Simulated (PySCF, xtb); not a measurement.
One start, two levels: AlH3 (intended: SMILES [AlH3]), all coordinates scaled by 1.25.

```xyz
4

Al    -0.0001    -0.0017     0.0014
H      0.9790     1.6066     0.4713
H     -1.8476    -0.2092     0.5583
H      0.8688    -1.3956    -1.0309
```
Charge 0, spin multiplicity 1.

With GFN2-xTB (xtb) the first stationary point (minimum) lies 31.0 kcal/mol below the start; the intended bonds are there; point group D3h.

Problem. What does PBE-D3(BJ)/def2-SVP, restricted, density fitting (PySCF) give from the same start?

Solution. The same connectivity: the first stationary point (minimum) lies 33.2 kcal/mol below the start; the intended bonds are there; point group D3h.
Distances (Å): Al1–H2 1.601, Al1–H3 1.601, Al1–H4 1.601; angles (°): H2–Al1–H3 120.0, H2–Al1–H4 120.0, H3–Al1–H4 120.0.  Bonds are judged by distance (1.2 times the sum of covalent radii, 1.32 for bridging hydrogen, 1.5 where pieces are held stiffly; atoms across a flat four-ring of two O, N, S or halogen bridges, and doubly bridged s-block atoms, are not joined).
